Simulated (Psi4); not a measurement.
# CH3O (hydroxymethyl radical): UB3LYP/6-31G(d) (Cartesian functions)

Wanted: a single-point energy of CH3O (hydroxymethyl radical). The job is set up through a Python script.

The results are computed with Psi4 1.11.

8 further runs of the same task are left out: 8 set aside as unsound or not needed.

## Step 1: The structure to begin with

The species is CH3O (5 atoms), meant as a doublet with charge 0. SMILES: `[CH2]O`. Geometry: relaxed at PBE0-D4/def2-TZVP. This is one conformer, not always the lowest.

Bond lengths: C1–O2 1.357 Å, C1–H3 1.080 Å, C1–H4 1.084 Å, O2–H5 0.960 Å. Angles: C1–O2–H5 109.6°, O2–C1–H3 113.9°, O2–C1–H4 119.2°, H3–C1–H4 121.2°.

## Step 2: The energy at UB3LYP/6-31G(d) (Cartesian functions)

ch3o.xyz reads:

```xyz
5
CH3O
C     -0.327200    -0.313600     0.020200
O      0.269400     0.900700     0.120200
H     -1.375200    -0.266500    -0.236200
H      0.274300    -1.179600    -0.230000
H      1.208500     0.785300     0.284400
```

run.py reads:

```python
import psi4

psi4.set_memory(1600000000)
psi4.set_num_threads(1)
psi4.core.set_output_file('ch3o.out', False)

with open('ch3o.xyz') as f:
    atoms = ''.join(f.readlines()[2:])
geom = psi4.geometry('0 2\n' + atoms + 'symmetry c1\nno_reorient\nno_com')

psi4.set_options({
    'basis': '6-31G*',
    'reference': 'uks',
    'puream': False,
    'e_convergence': 1e-09,
    'd_convergence': 1e-08,
    'scf_type': 'pk',
    'dft_radial_points': 99,
    'dft_spherical_points': 590,
    'maxiter': 200,
})

energy_value, wavefunction = psi4.energy("B3LYP", return_wfn=True)
print(f'total energy {energy_value:.8f} hartree = {energy_value * 27.211386:.5f} eV')
```

Run with:

```sh
$ python run.py
```

ch3o.out:

```text
[...]
  Running in c1 symmetry.
[...]
  Nuclear repulsion =   35.444448525941397
[...]
  Multiplicity = 2
[...]
  Nalpha       = 9
  Nbeta        = 8
[...]
    Number of basis functions: 36
[...]
   @UKS iter   1:  -114.93146842034130   -2.81646e-01   1.43953e-02 ADIIS/DIIS
[...]
   @UKS iter  12:  -115.05166723755794   -1.56319e-13   2.05577e-09 DIIS
[...]
   @S^2 Observed:                7.531307382E-01
[...]
    Orbital Energies [Eh]
    ---------------------
    Alpha Occupied:
       1A    -19.178284     2A    -10.220040     3A     -1.056315
       4A     -0.668419     5A     -0.526991     6A     -0.446760
       7A     -0.393127     8A     -0.349964     9A     -0.163081
    Alpha Virtual:
      10A      0.067414    11A      0.134126    12A      0.189061
      13A      0.241108    14A      0.536262    15A      0.552701
      16A      0.629409    17A      0.678768    18A      0.786394
      19A      0.878924    20A      0.923947    21A      0.928558
      22A      0.982487    23A      1.154487    24A      1.362192
      25A      1.474177    26A      1.564289    27A      1.736945
[...]
  @UKS Final Energy:  -115.05166723755794
   => Energetics <=
    Nuclear Repulsion Energy =             35.4444485259413966
    One-Electron Energy =                -226.4971343556081251
    Two-Electron Energy =                  88.2225251226141154
    DFT Exchange-Correlation Energy =     -12.2215065305053265
    Empirical Dispersion Energy =           0.0000000000000000
    VV10 Nonlocal Energy =                  0.0000000000000000
    Total Energy =                       -115.0516672375579361
[...]
 Multipole Moments:
 ------------------------------------------------------------------------------------
     Multipole            Electronic (a.u.)      Nuclear  (a.u.)        Total (a.u.)
 ------------------------------------------------------------------------------------
 L = 1.  Multiply by 2.5417464519 to convert [e a0] to [Debye]
 Dipole X            :         -0.0305051            0.5661619            0.5356568
 Dipole Y            :         -9.1084048            8.8121709           -0.2962339
 Dipole Z            :         -1.7596719            1.7026432           -0.0570286
 Magnitude           :                                                    0.6147642
[...]
```

The script printed:

```text
total energy -115.05166724 hartree = -3130.71533 eV
```

Run time: 7.2 s. Hardware: 1 thread of Intel Xeon 6975P-C (Granite Rapids), shared host; peak memory 0.51 GiB.

## Step 3: Results

At UB3LYP/6-31G* (Cartesian functions):

| quantity | value |
| --- | --- |
| total energy | -115.05167 Eh |
| dipole moment | 1.56 D |
| HOMO energy (highest over α and β) | -4.44 eV |
| LUMO energy (lowest over α and β) | -0.24 eV |
| ⟨S²⟩ | 0.753 |
